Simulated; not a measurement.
Input for the program: R-CCSD(T)/aug-cc-pV(T+d)Z on H2S (SMILES S) with ghost functions, monomers drawn apart or pushed together. Files ending in .json are basis or fitting sets from the Basis Set Exchange.

Input:
```yaml
crystal:
  periodic: [false, false, false]
  atoms:
    - {symbol: S, position_ang: [-0.86260529, 0.59821536, 2.67388782]}
    - {symbol: H, position_ang: [0.43139309, 0.36366670, 2.94815791]}
    - {symbol: H, position_ang: [-1.17715871, -0.70629500, 2.73695976]}
basis:
  gaussian:
    orbitals: aug-cc-pV_T+d_Z.json
    ghost_atoms:
      - {symbol: Cl, position_ang: [-0.23466976, 0.31584645, -0.70187454]}
      - {symbol: H, position_ang: [-0.51165338, 0.48619689, 0.55671537]}
magnetization: {spin_polarized: false}
correlation: {method: ccsd_t, electrons: outside_noble_gas}
scf: {lower_state_search: off}
```

The head of its log:

```
WARN dft: RAYON_NUM_THREADS=1 ignored (pool sized by the plan → 1); use --threads N
Functional definition: HF
these checks for a lower state are left out or cut short: stability, starts, cluster_reference, orbital_swaps, neighbouring_geometries, increment
integrals: 0.59 GiB planned
1008 factors; integrals over basis functions are off by at most 1.0e-3 eV
mean field: 0.37 GiB planned
mean field evaluation 1: about -10849.0325 eV, gradient 1.1e1 eV
mean field evaluation 2: about -10849.0339 eV, gradient 1.1e1 eV
mean field evaluation 4: about -10849.5977 eV, gradient 1.4e0 eV
mean field evaluation 8: about -10849.6123 eV, gradient 2.6e-5 eV
mean field -10849.61228839 eV, -398.7158974670 hartree, gradient 2.5e-6 eV, S^2 0.000000; 0 other end points of the search recorded, 0 dependent functions left out
5 core orbitals not correlated
reference -10849.61228839 eV, -398.7158974670 hartree; 4, 4 occupied and 170, 170 virtual orbitals, 1008 factors
```

Predict the final total energy.

-398.9443 hartree (reference determinant -398.7159, T1 diagnostic 0.010).
